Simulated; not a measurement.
System: C4H6, charge 0, singlet. C4H6 (cyclobutene, SMILES C1=CCC1).
B3LYP-D3(BJ)/def2-TZVP minimum from the program:
```
C
H 1 1.0921
H 1 1.0921 2 108.70
C 1 1.5154 2 115.86 3 -132.52
C 4 1.3350 1 94.44 2 -115.44
H 5 1.0824 4 133.44 1 -180.00
H 4 1.0824 5 133.44 6 0.00
C 5 1.5154 6 132.12 4 -180.00
H 8 1.0921 5 115.86 6 -64.56
H 8 1.0921 9 108.70 5 -132.52
```

Total energies in cc-pVDZ, 22 correlated electrons, 4 frozen orbitals. Open shells are spin-unrestricted; no spin-orbit coupling. Correlated methods leave the cores frozen. No relativity.

```tsv
method	program	energy (Eh)	minus CCSDT(Q) (mEh)
HF	unnamed code	-154.91218	608.82
MP2	unnamed code	-155.45465	66.35
CCSD	unnamed code	-155.49785	23.15
CCSD(T)	unnamed code	-155.51883	2.16
CCSDT(Q)	unnamed code	-155.52099	0.00
```

Rough core times of the program's runs on a shared machine: CCSD(T) under 20 s, CCSDT(Q) 10 min.
